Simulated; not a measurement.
Input (r2SCANh/def2-TZVPD):

Input:
```yaml
crystal:
  periodic: [false, false, false]
  atoms:
    - {symbol: N, position_ang: [-0.00181269, 0.00359022, 1.22722463]}
    - {symbol: C, position_ang: [0.00162323, 1.08102868, 0.39732440]}
    - {symbol: C, position_ang: [-0.00280630, -1.07868549, 0.40363605]}
    - {symbol: C, position_ang: [0.00285416, 0.70543113, -0.95100856]}
    - {symbol: C, position_ang: [-0.00005088, -0.71098333, -0.94686916]}
    - {symbol: H, position_ang: [0.00308933, 2.08907821, 0.79989107]}
    - {symbol: H, position_ang: [-0.00547032, -2.08436240, 0.81208774]}
    - {symbol: H, position_ang: [0.00547332, 1.35944646, -1.81451217]}
    - {symbol: H, position_ang: [-0.00012480, -1.37003976, -1.80653539]}
basis:
  gaussian:
    orbitals: def2-TZVPD
hamiltonian:
  xc: {name: r2SCANh}
total_charge: -1
output: {forces: true}
```

End of the output:

```
mean field evaluation 16: about -5701.5946 eV, gradient 1.9e-4 eV
mean field -5701.59463581 eV, -209.5297381865 hartree, gradient 2.5e-5 eV, S^2 0.000000; 0 other end points of the search recorded, 0 dependent functions left out
the calculation of the forces begins
reference -5701.59464829 eV, -209.5297386449 hartree; 18, 18 occupied and 203, 203 virtual orbitals, 1079 factors
Total energy: -5701.59464829 eV, -209.5297386449 hartree
Atom 0 at    -0.001813     0.003590     1.227225 Å, force     0.000218    -0.000432    -0.147556 eV/Å
Atom 1 at     0.001623     1.081029     0.397324 Å, force    -0.000333    -0.207965    -0.062379 eV/Å
Atom 2 at    -0.002806    -1.078685     0.403636 Å, force     0.000519     0.207597    -0.063593 eV/Å
Atom 3 at     0.002854     0.705431    -0.951009 Å, force    -0.000395    -0.100570     0.127844 eV/Å
Atom 4 at    -0.000051    -0.710983    -0.946869 Å, force     0.000019     0.101316     0.127254 eV/Å
Atom 5 at     0.003089     2.089078     0.799891 Å, force    -0.000039    -0.013089     0.008018 eV/Å
Atom 6 at    -0.005470    -2.084362     0.812088 Å, force     0.000015     0.013136     0.007942 eV/Å
Atom 7 at     0.005473     1.359446    -1.814512 Å, force     0.000010     0.005818     0.001218 eV/Å
Atom 8 at    -0.000125    -1.370040    -1.806535 Å, force    -0.000014    -0.005811     0.001252 eV/Å
Dipole moment:     0.000563    -0.001115    -0.380972 e Å
```

It need not be the lowest isomer of its formula. Whether it binds its extra electron was not tested at this geometry.
